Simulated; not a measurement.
Compare A (`FCC1=CC1`) with its isomer B (`FC1C=CC1`).

Computed with an electronic-structure code on PBE0-D4/def2-TZVP structures; ΔE is electronic, products minus reactants. CCSD(T)/CBS is the MP2 limit (def2-TZVPP, def2-QZVPP) plus CCSD(T) − MP2 in def2-TZVPP, frozen cores. DFT in def2-TZVPP. B3LYP here is the variant with VWN-RPA as its local correlation; programs differ in this. Each species was taken in one conformer, which may not be the lowest.

Which isomer does CCSD(T)/CBS put lower? Give the gap. (An estimate is asked.)

The program gave: B, by 107.1 kJ/mol.

Give E(B) − E(A) in kJ/mol with B3LYP, BLYP-D4, B2PLYP, LDA (SPW92), B3LYP-D4, ωB97M-V, HF/def2-TZVPP. (An estimate is asked.)

The calculation gave: B3LYP -94.9, BLYP-D4 -93.6, B2PLYP -98.7, LDA (SPW92) -105.5, B3LYP-D4 -97.2, ωB97M-V -103.9, HF/def2-TZVPP -103.4. None reverses the order clearly.

Does the order hold for the free energy at 298.15 K (harmonic terms from PBE0-D4)? (Estimate.)

The program gave: Yes: G(B) − G(A) = -99.9 kJ/mol, for one conformer each.

Largest T1 diagnostic: 0.011.

Leaving LDA and LC-ωPBE aside and taking each functional with its dispersion term where it has one, the values, not all of them listed here, spread over 11.9 kJ/mol, from PBE-QIDH to BLYP-D4. LDA lies −9.5 kJ/mol from PBE without D4. From r2SCAN to r2SCAN0 (25 % exact exchange), in def2-TZVPP and without D4, E(B) − E(A) moves by −3.0 kJ/mol.

Wall times of runs on species here (10 atoms): BLYP-D4/def2-TZVPP single point (2 runs), 2.2 to 3.1 s each; B3LYP-D4/def2-TZVPP single point (2 runs), 4.6 to 6 s each; MP2/def2-QZVPP single point (2 runs), 27 to 34 s each; PBE0-D4/def2-TZVP vibrational analysis (2 runs), 2.4 to 3.6 min each. They ran on 2 threads of Arm Neoverse V2 (where recorded). Some hosts were shared, so the times are rough. The program was a development build.
